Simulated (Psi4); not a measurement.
**C2H4Cl2 (1,1-dichloroethane) at CCSD/cc-pVDZ**

Aim: the energy change on altering one bond length of C2H4Cl2 (1,1-dichloroethane) at CCSD/cc-pVDZ, from 2 runs. 

Program for the calculation: Psi4 1.11.

3 further runs of the same task are left out: 3 set aside as unsound or not needed.

## (1) Starting point

The species is C2H4Cl2 (8 atoms), meant as a singlet with charge 0. SMILES: `CC(Cl)Cl`. Geometry: relaxed at PBE0-D4/def2-TZVP.

Bond lengths: C1–C2 1.504 Å, C2–Cl3 1.777 Å, C2–Cl4 1.777 Å, C1–H5 1.090 Å, C1–H6 1.091 Å, C1–H7 1.091 Å, C2–H8 1.087 Å. Some angles: C1–C2–Cl3 110.8°, C1–C2–Cl4 110.8°, Cl3–C2–Cl4 110.4°, C1–C2–H8 112.5°, Cl3–C2–H8 106.0°, Cl4–C2–H8 106.0°, C2–C1–H5 110.4°, C2–C1–H6 109.6°, C2–C1–H7 109.6°, H5–C1–H6 109.0°.

## (2) A single-point energy at CCSD/cc-pVDZ

job.inp reads:

```
memory 2200 MB

molecule geom {
  0 1
  C      0.213020     0.798120    -0.002120
  C     -0.185930    -0.645420     0.131760
  Cl     1.107800    -1.715690    -0.450970
  Cl    -1.697540    -0.967710    -0.745710
  H      0.389570     1.047800    -1.048450
  H     -0.583060     1.435840     0.385990
  H      1.127130     0.979860     0.565730
  H     -0.370980    -0.932790     1.163760
  symmetry c1
  no_reorient
  no_com
}

set basis cc-pVDZ
set puream true
set e_convergence 1e-09
set d_convergence 1e-08
set scf_type pk
set num_frozen_docc 12

energy("ccsd")
print_variables()
```

Command:

```
$ psi4 -n 1 job.inp job.out
```

job.out, shortened:

```text
[...]
  Running in c1 symmetry.
[...]
  Nuclear repulsion =  209.822857765772625
[...]
  Multiplicity = 1
[...]
  Nalpha       = 25
  Nbeta        = 25
[...]
    Number of basis functions: 84
[...]
   @RHF iter   1:  -997.00525329709740   -1.97816e-01   3.86493e-03 ADIIS/DIIS
[...]
   @RHF iter  11:  -997.07481589555641   -4.66116e-12   5.98098e-09 DIIS
[...]
    Orbital Energies [Eh]
    ---------------------
    Doubly Occupied:
       1A   -104.834001     2A   -104.834001     3A    -11.367687
       4A    -11.256599     5A    -10.561765     6A    -10.561742
       7A     -8.029246     8A     -8.029244     9A     -8.025758
      10A     -8.025756    11A     -8.025672    12A     -8.025670
      13A     -1.201447    14A     -1.090589    15A     -1.009991
      16A     -0.833818    17A     -0.666837    18A     -0.629316
      19A     -0.599663    20A     -0.549352    21A     -0.534614
      22A     -0.464502    23A     -0.462537    24A     -0.440400
      25A     -0.436676
[...]
  @RHF Final Energy:  -997.07481589555641
   => Energetics <=
    Nuclear Repulsion Energy =            209.8228577657726248
    One-Electron Energy =               -1792.8015835580008570
    Two-Electron Energy =                 585.9039098966718484
    Total Energy =                       -997.0748158955564122
[...]
 Multipole Moments:
 ------------------------------------------------------------------------------------
     Multipole            Electronic (a.u.)      Nuclear  (a.u.)        Total (a.u.)
 ------------------------------------------------------------------------------------
 L = 1.  Multiply by 2.5417464519 to convert [e a0] to [Debye]
 Dipole X            :         17.7007785          -17.5751711            0.1256074
 Dipole Y            :         80.3889797          -79.6914326            0.6975472
 Dipole Z            :         35.5321464          -34.9574578            0.5746886
 Magnitude           :                                                    0.9124781
[...]
      * MP2 total energy                      = -997.634980872556525
[...]
      * CCSD total energy                     = -997.680925184589569
[...]
```

Wall time 38 s (1 thread of Intel Xeon Platinum 8259CL at 2.50GHz (Skylake/Cascade Lake), shared host); peak memory 0.47 GiB.

## (3) The distorted shape

job.json reads:

```json
{
  "schema_name": "qcschema_input",
  "schema_version": 1,
  "molecule": {
    "schema_name": "qcschema_molecule",
    "schema_version": 2,
    "symbols": ["C", "C", "Cl", "Cl", "H", "H", "H", "H"],
    "geometry": [-0.1157136, 1.40518901, -0.32595319, -0.86961984, -1.32270624, -0.07295666, 1.57517554, -3.34522342, -1.17415676, -3.72614874, -1.93174607, -1.73113464, 0.21791755, 1.87701583, -2.30323033, -1.62008677, 2.61030515, 0.40746842, 2.12996701, 1.85166704, 1.06907476, -1.21931366, -1.86575684, 1.8772407],
    "molecular_charge": 0,
    "molecular_multiplicity": 1,
    "fix_symmetry": "c1",
    "fix_com": true,
    "fix_orientation": true
  },
  "driver": "energy",
  "model": {
    "method": "ccsd",
    "basis": "cc-pVDZ"
  },
  "keywords": {
    "puream": true,
    "e_convergence": 1e-09,
    "d_convergence": 1e-08,
    "scf_type": "pk",
    "num_frozen_docc": 12
  }
}
```

Command:

```
$ psi4 --qcschema job.json -n 1 --memory 2200MB
```

stdout, shortened:

```text
[...]
  Running in c1 symmetry.
[...]
  Nuclear repulsion =  208.578581348820990
[...]
  Multiplicity = 1
[...]
  Nalpha       = 25
  Nbeta        = 25
[...]
    Number of basis functions: 84
[...]
   @RHF iter   1:  -996.96410599854369   -3.29854e-01   3.66192e-03 DIIS/ADIIS
[...]
   @RHF iter  11:  -997.03325274302495   -8.64020e-12   7.73447e-09 DIIS
[...]
    Orbital Energies [Eh]
    ---------------------
    Doubly Occupied:
       1A   -104.838203     2A   -104.834263     3A    -11.370987
       4A    -11.288689     5A    -10.565882     6A    -10.561985
       7A     -8.033368     8A     -8.029859     9A     -8.029776
      10A     -8.029488    11A     -8.025961    12A     -8.025891
      13A     -1.202989    14A     -1.092423    15A     -0.998321
      16A     -0.829281    17A     -0.664722    18A     -0.612580
      19A     -0.601228    20A     -0.549136    21A     -0.498823
      22A     -0.466112    23A     -0.458802    24A     -0.442557
      25A     -0.436812
[...]
  @RHF Final Energy:  -997.03325274302495
   => Energetics <=
    Nuclear Repulsion Energy =            208.5785813488209897
    One-Electron Energy =               -1790.2473924498324322
    Two-Electron Energy =                 584.6355583579864970
    Total Energy =                       -997.0332527430249456
[...]
 Multipole Moments:
 ------------------------------------------------------------------------------------
     Multipole            Electronic (a.u.)      Nuclear  (a.u.)        Total (a.u.)
 ------------------------------------------------------------------------------------
 L = 1.  Multiply by 2.5417464519 to convert [e a0] to [Debye]
 Dipole X            :         42.9987738          -42.9700609            0.0287129
 Dipole Y            :         85.3897174          -84.7403535            0.6493638
 Dipole Z            :         51.2468299          -50.7328593            0.5139706
 Magnitude           :                                                    0.8286516
[...]
      * MP2 total energy                      = -997.598000528500279
[...]
      * CCSD total energy                     = -997.645349859375642
[...]
```

The result, in JSON:

```text
{
 "driver": "energy",
 "model": {
  "method": "ccsd",
  "basis": "cc-pVDZ"
 },
 "success": true,
 "return_result": -997.6453498593756,
 "properties": {
  "calcinfo_nbasis": 84,
  "calcinfo_nmo": 84,
  "calcinfo_nalpha": 25,
  "calcinfo_nbeta": 25,
  "calcinfo_natom": 8,
  "nuclear_repulsion_energy": 208.578581348821,
  "return_energy": -997.6453498593756,
  "scf_one_electron_energy": -1790.2473924498324,
  "scf_two_electron_energy": 584.6355583579865,
  "scf_dipole_moment": [0.02871289483616124, 0.649363822198211, 0.5139705716972358],
  "scf_total_energy": -997.033252743025,
  "scf_iterations": 11,
  "mp2_same_spin_correlation_energy": -0.14244914865785535,
  "mp2_opposite_spin_correlation_energy": -0.4222986368148704,
  "mp2_singles_energy": -4.381797585007703e-28,
  "mp2_doubles_energy": -0.5647477854727257,
  "mp2_correlation_energy": -0.5647477854727257,
  "mp2_total_energy": -997.5980005285003,
  "ccsd_same_spin_correlation_energy": -0.13210102379025318,
  "ccsd_opposite_spin_correlation_energy": -0.47999609255787906,
  "ccsd_singles_energy": 0.0,
  "ccsd_doubles_energy": -0.6120971163481322,
  "ccsd_correlation_energy": -0.6120971163481321,
  "ccsd_total_energy": -997.6453498593756,
  "ccsd_iterations": 16
 }
}
```

Run time: 38 s. Hardware: 1 thread of Intel Xeon Platinum 8259CL at 2.50GHz (Skylake/Cascade Lake), shared host; peak memory 0.47 GiB.

## (4) Results

Level: CCSD/cc-pVDZ, 12 core orbitals frozen.

| quantity | value |
| --- | --- |
| first shape: total energy | -997.68093 Eh |
| first shape: HOMO energy (Hartree–Fock orbitals) | -11.88 eV |
| first shape: LUMO energy (Hartree–Fock orbitals) | 4.33 eV |
| first shape: HOMO–LUMO gap (Hartree–Fock orbitals) | 16.21 eV |
| first shape: correlation energy (12 core orbitals frozen) | -606.1 mEh |
| first shape: T1 diagnostic | 0.008 |
| distorted shape: total energy | -997.64535 Eh |
| distorted shape: HOMO energy (Hartree–Fock orbitals) | -11.89 eV |
| distorted shape: LUMO energy (Hartree–Fock orbitals) | 4.09 eV |
| distorted shape: HOMO–LUMO gap (Hartree–Fock orbitals) | 15.98 eV |
| distorted shape: correlation energy (12 core orbitals frozen) | -612.1 mEh |
| distorted shape: T1 diagnostic | 0.009 |
| energy change with the C1–H7 bond stretched from 1.091 to 1.419 Å | 0.968 eV |

With the C1–H7 bond stretched from 1.091 to 1.419 Å the energy rises by 0.97 eV (22.3 kcal/mol). The first shape isn't relaxed at this level, so the change isn't measured from a minimum.
